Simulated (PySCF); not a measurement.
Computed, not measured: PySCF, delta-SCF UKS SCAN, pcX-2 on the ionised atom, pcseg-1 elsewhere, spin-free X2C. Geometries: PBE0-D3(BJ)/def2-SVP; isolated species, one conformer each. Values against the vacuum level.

(1) Rank by computed C 1s binding energy, lowest first.
A. Carbon in `C#P` (CHP)
B. C4 in `[CH3:1][c:2]1[cH:3][cH:4][o:5][cH:6]1`
C. C2 in `[O:1]=[C:2]1[CH:3]=[CH:4][CH2:5][CH2:6]1`
D. C2 in `[CH3:1][CH2:2][O-:3]`
E. C4 in `[CH2:1]=[C:2]=[CH:3][C:4]([CH3:5])=[O:6]`

(2) Order these sites by rising O 1s binding energy.
A. Oxygen in `O=C1C=CCC1`
B. Oxygen in `Cc1ccoc1`
C. Oxygen in `CC[O-]`

Results:

(1) D (285.68 eV), A (291.08 eV), B (291.49 eV), C (292.99 eV), E (293.24 eV).

The highest is bonded to O (double bond) and 2 C, the lowest to O, C and 2 H in a species of charge -1; the range is 7.56 eV.

(2) C (528.55 eV), A (537.09 eV), B (539.81 eV).

From the lowest up, the atoms are bonded to: C in a species of charge -1 (528.55); C (double bond) (537.09); 2 C (aromatic in the SMILES) (539.81).

1 of these hole states is spin-contaminated (⟨S²⟩ 0.98, against 0.75; counted from 0.85) and less certain. The basis sets have no added diffuse functions, a weakness for anions.

Cost: 5 timed runs behind this (inputs of 3 to 12 atoms) took 2.9 to 55 s of wall time each (median 38 s), on one thread of Arm Neoverse V1 (where recorded). Some hosts were shared with other jobs, which can slow a run.
